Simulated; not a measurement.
Job for the program: U-PBE/cc-pVTZ on CH4O (SMILES CO), a point of a bond scan (R = 3.079 Å).

Input:
```yaml
crystal:
  periodic: [false, false, false]
  atoms:
    - {symbol: C, position_ang: [-0.62975669, 0.15473928, 0.15036511]}
    - {symbol: O, position_ang: [0.67883928, -0.24765555, -0.22921204]}
    - {symbol: H, position_ang: [-0.79856416, 0.05001788, 1.22795987]}
    - {symbol: H, position_ang: [-1.32460837, -0.50222009, -0.37088788]}
    - {symbol: H, position_ang: [-0.84623247, 1.18809559, -0.14286853]}
    - {symbol: H, position_ang: [2.72169246, 1.55897127, 1.19963372]}
basis:
  gaussian:
    orbitals: cc-pVTZ
hamiltonian:
  xc: {name: PBE}
magnetization: {spin_polarized: true, initial_magnetization: 0}
```

The head of its log:

```
WARN dft: RAYON_NUM_THREADS=1 ignored (pool sized by the plan → 1); use --threads N
Functional definition: PBE
integrals: 0.02 GiB planned
571 factors; their error is unknown
mean field: 0.30 GiB planned
mean field evaluation 1: about -3122.6940 eV, gradient 5.1e1 eV
mean field evaluation 2: about -2940.5091 eV, gradient 1.5e2 eV
```

Question: What total energy does the run end on?

Answer: -115.4543 hartree. Its determinant has ⟨S²⟩ = 0.98, a mixture of spin states.
